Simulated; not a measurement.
How the cohesive energy of rock-salt AgF moves with the method

No measured value is used here.

```json
[
 {"level (code)": "LDA", "value (eV/atom)": "3.59", "cell (Å³/atom)": "13.74"},
 {"level (code)": "PBE-D3(BJ)", "value (eV/atom)": "3.01", "cell (Å³/atom)": "15.25"},
 {"level (code)": "r²SCAN+rVV10", "value (eV/atom)": "…", "cell (Å³/atom)": "14.57"}
]
```

Problem. What belongs in the gaps?

Solution. 
- r²SCAN+rVV10, value (eV/atom): 3.17

Each level is taken at its own relaxed cell. Cutoffs differ between the levels. The program's density-functional and Hartree–Fock values are scalar-relativistic unless marked +SOC, with PAW data made under PBE.
